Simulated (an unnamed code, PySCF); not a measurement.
Molecule: C$_{2}$HCl$_{4}$ (charge 0, doublet). It need not be the lowest isomer of its formula. 
Geometry from a B3LYP-D3(BJ)/def2-TZVP (unnamed code) optimisation:
```xyz
7

C     -0.5895     0.0748    -0.4989
C      0.8314    -0.1655    -0.1959
Cl     1.0336    -1.2712     1.2423
Cl     1.7236     1.3556     0.0735
Cl    -1.3665    -1.0332    -1.5413
Cl    -1.5530     1.0208     0.5308
H      1.3073    -0.6803    -1.0216
```
Charge 0, spin multiplicity 2.


Quantity: enthalpy of formation at 298 K (from the atomisation energy, B3LYP-D3(BJ)/def2-TZVP harmonic zero-point and thermal terms from the unnamed code, and the atoms' enthalpies of formation in the G2/97 table; no spin-orbit terms, and no core term in the frozen-core levels), in kJ/mol. Correlated levels leave the core frozen unless marked. Open shells are spin-unrestricted. No spin-orbit coupling. No relativistic terms. The coupled-cluster limit lacks core correlation, which all-electron functionals hold. Basis-set limits of correlation are two-point, X^-3; Hartree-Fock from the larger set. The bracket is a focal-point correction in the basis named.

```
level                       program  enthalpy of formation at 298 K (kJ/mol)
--------------------  -------------  ---------------------------------------
HF-D3(BJ)/def2-TZVPD  PySCF + dftd3                                    582.8
```

Q: Estimate the value at RI-MP2/CBS(cc-pV(T+d)Z,cc-pV(Q+d)Z)+[CCSD(T)-MP2]/cc-pV(T+d)Z as computed with the unnamed code.

A: 17.0 kJ/mol, so HF-D3(BJ)/def2-TZVPD differs from it by 565.8 kJ/mol.
